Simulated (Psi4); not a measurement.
# BH3O (SMILES BO): CCSD(T)/cc-pVTZ

What is the vertical singlet–triplet gap of BH3O at CCSD(T)/cc-pVTZ? 

The results are computed with Psi4 1.11.

1 further run of the same task is left out (set aside as unsound or not needed).

### 1 The molecule

BH3O has 5 atoms, charge 0, and is taken as a singlet. As SMILES, `BO`. The coordinates come from a PBE0-D4/def2-TZVP relaxation.

Bond lengths: B1–O2 1.348 Å, B1–H3 1.196 Å, B1–H4 1.202 Å, O2–H5 0.961 Å. Angles: B1–O2–H5 113.5°, O2–B1–H3 116.8°, O2–B1–H4 120.7°, H3–B1–H4 122.5°.

### 2 The energy at CCSD(T)/cc-pVTZ

bh3o_ase.py reads:

```python
import numpy as np
from ase.calculators.psi4 import Psi4
from ase import Atoms

a = Atoms(['B', 'O', 'H', 'H', 'H'], positions=[
    [-0.226600, -0.352800, 0.074700],
    [0.413500, 0.801800, 0.345900],
    [-0.820300, -0.865500, 0.977800],
    [-0.190600, -0.828900, -1.028100],
    [0.874000, 1.171800, -0.411700],
])
calc = Psi4(atoms=a, method='ccsd(t)', basis='cc-pVTZ', memory='1600MB', num_threads=1, charge=0, multiplicity=1, label='calc', reference='rhf')
calc.psi4.set_options({'puream': True, 'e_convergence': 1e-09, 'd_convergence': 1e-08, 'scf_type': 'pk', 'num_frozen_docc': 2})
a.calc = calc

print(f'energy: {a.get_potential_energy():.6f} eV')
```

Launch:

```console
$ python bh3o_ase.py
```

calc.dat:

```text
[...]
  Running in c1 symmetry.
[...]
  Nuclear repulsion =   30.404687954616726
[...]
  Multiplicity = 1
[...]
  Nalpha       = 8
  Nbeta        = 8
[...]
    Number of basis functions: 102
[...]
   @RHF iter   1:  -101.30547322429666   -8.19811e-01   3.93299e-03 DIIS/ADIIS
[...]
   @RHF iter  10:  -101.36860210634852   -3.46176e-11   8.29646e-09 DIIS
[...]
    Orbital Energies [Eh]
    ---------------------
    Doubly Occupied:
       1A    -20.582385     2A     -7.621705     3A     -1.376940
       4A     -0.770735     5A     -0.650509     6A     -0.576911
       7A     -0.544939     8A     -0.463018
[...]
  @RHF Final Energy:  -101.36860210634852
   => Energetics <=
    Nuclear Repulsion Energy =             30.4046879546167261
    One-Electron Energy =                -198.3722949722200042
    Two-Electron Energy =                  66.5990049112547666
    Total Energy =                       -101.3686021063485185
[...]
 Multipole Moments:
 ------------------------------------------------------------------------------------
     Multipole            Electronic (a.u.)      Nuclear  (a.u.)        Total (a.u.)
 ------------------------------------------------------------------------------------
 L = 1.  Multiply by 2.5417464519 to convert [e a0] to [Debye]
 Dipole X            :          0.4029650           -0.1573340            0.2456311
 Dipole Y            :          0.7963079           -0.6718001            0.1245078
 Dipole Z            :          0.3130820           -0.8681921           -0.5551100
 Magnitude           :                                                    0.6196644
[...]
      * MP2 total energy                      = -101.720290365695277
[...]
      * CCSD total energy                     = -101.736997047106641
[...]
      * CCSD(T) total energy                  = -101.749042577454176
```

On the terminal:

```text
energy: -2768.732475 eV
```

It took 50 s on 1 thread of AMD EPYC 7R43 (Zen 3), shared host; peak memory 1.4 GiB.

### 3 The triplet

bh3o.xyz reads:

```xyz
5
BH3O
B     -0.226600    -0.352800     0.074700
O      0.413500     0.801800     0.345900
H     -0.820300    -0.865500     0.977800
H     -0.190600    -0.828900    -1.028100
H      0.874000     1.171800    -0.411700
```

calc.py reads:

```python
import psi4

psi4.set_memory('1600 MB')
psi4.set_num_threads(1)
psi4.set_output_file('run.log', False)

with open('bh3o.xyz') as f:
    atoms = ''.join(f.readlines()[2:])
geom = psi4.geometry('0 3\n' + atoms + 'symmetry c1')

options = {'basis': 'cc-pVTZ', 'reference': 'uhf', 'puream': True, 'e_convergence': 1e-09, 'd_convergence': 1e-08, 'scf_type': 'pk', 'num_frozen_docc': 2, 'maxiter': 200}
psi4.set_options(options)

result, w = psi4.energy('ccsd(t)', return_wfn=True)
print(f'total energy {result:.8f} hartree = {result * 27.211386:.5f} eV')
```

Launch:

```console
$ python calc.py
```

run.log:

```text
[...]
  Running in c1 symmetry.
[...]
  Nuclear repulsion =   30.404687954616726
[...]
  Multiplicity = 3
[...]
  Nalpha       = 9
  Nbeta        = 7
[...]
    Number of basis functions: 102
[...]
   @UHF iter   1:  -101.05768634785447   -5.72024e-01   3.95139e-03 ADIIS/DIIS
[...]
   @UHF iter  18:  -101.13171405200907   -2.61480e-12   4.03711e-09 DIIS
[...]
   @S^2 Observed:                2.020429221E+00
[...]
    Orbital Energies [Eh]
    ---------------------
    Alpha Occupied:
       1A    -20.577477     2A     -7.613543     3A     -1.384352
       4A     -0.808931     5A     -0.718710     6A     -0.626344
       7A     -0.586464     8A     -0.554575     9A     -0.220005
    Alpha Virtual:
      10A      0.141161    11A      0.198685    12A      0.211622
      13A      0.239655    14A      0.273812    15A      0.282568
      16A      0.293366    17A      0.468785    18A      0.477897
      19A      0.533230    20A      0.542067    21A      0.598281
      22A      0.649659    23A      0.733723    24A      0.768320
      25A      0.814718    26A      0.830433    27A      0.916425
[...]
  @UHF Final Energy:  -101.13171405200907
   => Energetics <=
    Nuclear Repulsion Energy =             30.4046879546167261
    One-Electron Energy =                -198.1175956336237505
    Two-Electron Energy =                  66.5811936269979583
    Total Energy =                       -101.1317140520090732
  UHF NO Occupations:
  HONO-2 :    7  A 1.9929492
  HONO-1 :    8  A 1.0000000
[...]
 Multipole Moments:
 ------------------------------------------------------------------------------------
     Multipole            Electronic (a.u.)      Nuclear  (a.u.)        Total (a.u.)
 ------------------------------------------------------------------------------------
 L = 1.  Multiply by 2.5417464519 to convert [e a0] to [Debye]
 Dipole X            :          0.3224357           -0.1573340            0.1651017
 Dipole Y            :          0.6292090           -0.6718001           -0.0425910
 Dipole Z            :          0.2351608           -0.8681921           -0.6330313
 Magnitude           :                                                    0.6555922
[...]
      * MP2 total energy                      = -101.482678874363387
[...]
      * CCSD total energy                     = -101.500044786320359
[...]
      * CCSD(T) total energy                     = -101.514508262408810
```

The script printed:

```text
total energy -101.51450826 hartree = -2762.35047 eV
```

Run time: 2.7 min. Hardware: 1 thread of AMD EPYC 7R43 (Zen 3), shared host; peak memory 1.4 GiB.

### 4 Results

At CCSD(T)/cc-pVTZ, 2 core orbitals frozen:

```
                                                           quantity          value
                                              singlet: total energy  -101.74904 Eh
                       singlet: HOMO energy (Hartree–Fock orbitals)      -12.60 eV
                       singlet: LUMO energy (Hartree–Fock orbitals)        3.05 eV
                     singlet: HOMO–LUMO gap (Hartree–Fock orbitals)       15.65 eV
               singlet: correlation energy (2 core orbitals frozen)     -380.4 mEh
                                            singlet: (T) correction     -12.05 mEh
                                             singlet: T1 diagnostic          0.014
                                              triplet: total energy  -101.51451 Eh
triplet: HOMO energy (Hartree–Fock orbitals) (highest over α and β)       -5.99 eV
 triplet: LUMO energy (Hartree–Fock orbitals) (lowest over α and β)       -2.65 eV
               triplet: correlation energy (2 core orbitals frozen)     -382.8 mEh
                                            triplet: (T) correction     -14.46 mEh
                         triplet: ⟨S²⟩ of the reference determinant          2.020
                                             triplet: T1 diagnostic          0.039
                   vertical energy of the triplet above the singlet       6.382 eV
```

At this shape the triplet lies 6.38 eV (147 kcal/mol) above the singlet. The triples (singlet) make up 3.2 % of the correlation energy. The triples (triplet) make up 3.8 % of the correlation energy.
